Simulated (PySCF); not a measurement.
Gas-phase reaction: 3 C4H6 (cyclic) + C6H6 ⇌ 6 C3H4 (propyne)

Method: PySCF energies plus ideal-gas RRHO corrections (1 bar). Table values come from the NASA 1993 polynomials. † marks an energy on the PBE0/def2-TZVP geometry and frequencies. CCSD(T) freezes the core. All species are closed-shell singlets. CCSD(T) isn't extrapolated to the basis-set limit. The table's entry may be an old estimate for C4H6 (cyclic) (not checked at source).

ωB97X-V/def2-TZVP† gives ΔH°(298 K) = 629.1 kJ.

Task: What does CCSD(T)/def2-SVP† give, and where does the table lie?

Result: CCSD(T)/def2-SVP†: 589.6 kJ. Table: 554.1 kJ.
